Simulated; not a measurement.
Reaction (formal exchange of groups at a C–O bond): `CCOCC#N` + `COC` → `COCCC#N` + `CCO`

Calculated with an electronic-structure code (gas phase, PBE0-D4/def2-TZVP geometries, no zero-point term in ΔE). CBS: MP2 limit from def2 TZ/QZ plus the TZ coupled-cluster correction, frozen cores. Functionals use def2-TZVPP. B3LYP here is the variant with VWN-RPA as its local correlation; programs differ in this. Each species was taken in one conformer, which may not be the lowest.

`CCOCC#N`:

Cartesian coordinates in Å:
```
C 1.004 1.089 -0.732
C 0.752 -0.398 -0.614
O -0.622 -0.752 -0.687
C -1.395 -0.348 0.400
C -0.957 -0.942 1.671
N -0.598 -1.399 2.663
H 0.544 1.489 -1.638
H 0.625 1.646 0.127
H 2.079 1.273 -0.784
H 1.187 -0.796 0.312
H 1.212 -0.930 -1.448
H -1.412 0.742 0.528
H -2.419 -0.673 0.203
```

`COC`:

Z-matrix (Å, degrees):
```
C
O 1 1.399
H 1 1.090 2 107.7
H 1 1.100 2 111.6 3 119.4
H 1 1.100 2 111.6 3 -119.4
C 2 1.399 1 112.1 3 -180.0
H 6 1.100 2 111.6 1 60.6
H 6 1.090 2 107.7 1 -179.9
H 6 1.100 2 111.6 1 -60.5
```

`COCCC#N`:

```xyz
13

C    -1.709   -0.426    0.396
O    -0.826    0.621    0.704
C     0.510    0.235    0.808
C     1.160   -0.136   -0.529
C     1.120    0.950   -1.493
N     1.091    1.812   -2.253
H    -1.576   -0.799   -0.627
H    -1.593   -1.265    1.096
H    -2.719   -0.028    0.486
H     1.041    1.082    1.246
H     0.619   -0.626    1.485
H     0.677   -1.012   -0.969
H     2.205   -0.408   -0.352
```

`CCO`:

Z-matrix (Å, degrees):
```
C
C 1 1.513
H 1 1.092 2 110.6
H 1 1.093 2 110.8 3 120.4
H 1 1.095 2 111.1 3 -120.1
O 2 1.413 1 112.9 3 56.8
H 2 1.099 1 110.2 3 -178.8
H 2 1.093 1 110.3 3 -60.9
H 6 0.961 2 108.2 1 58.8
```

```tsv
level	ΔE (kJ/mol)	difference from CCSD(T)/CBS
PBE0	-52.1	1.4
B3LYP	-46.9	6.6
HF/def2-TZVPP	-47.4	6.1
MP2/def2-TZVPP	-55.1	-1.6
SCS-MP2/def2-TZVPP	-51.3	2.2
MP2/def2-QZVPP	-56.5	-3.0
SCS-MP2/def2-QZVPP	-52.8	0.7
HF/CBS(def2)	-47.3	6.2
MP2/CBS(def2)	-57.6	-4.1
CCSD/CBS(def2)	-54.2	-0.7
CCSD(T)/CBS	-53.5	0
```

Largest T1 diagnostic among the species: 0.012.

In def2-TZVPP, CCSD(T) changes the Hartree–Fock value by −3.7 kJ/mol (the triples alone add +0.7 kJ/mol) and MP2 changes it by −7.7 kJ/mol.

CCSD(T)/CBS has its own doubt, a few kJ/mol and more with outer-core shells, so smaller differences from it don't rank the levels.

Wall times of runs on species here (9 to 13 atoms): PBE0-D4/def2-TZVPP single point (4 runs), 1.1 to 9 s each on 2 to 4 threads, plus one NVIDIA H100 GPU for one of the runs; MP2/def2-QZVPP single point (4 runs), 7 to 18 s each on 2 to 4 threads, plus one NVIDIA H100 GPU for one of the runs; CCSD(T)/def2-TZVPP single point (4 runs), 15 s to 2.4 min each on 2 to 4 threads, plus one NVIDIA H100 GPU for one of the runs; PBE0-D4/def2-TZVP vibrational analysis (2 runs), 36 to 63 s each on 2 to 4 threads. They ran on various AMD EPYC, Arm Neoverse and Intel Xeon processors (where recorded). Some hosts and some GPUs were shared, so the times are rough. The program was a development build.
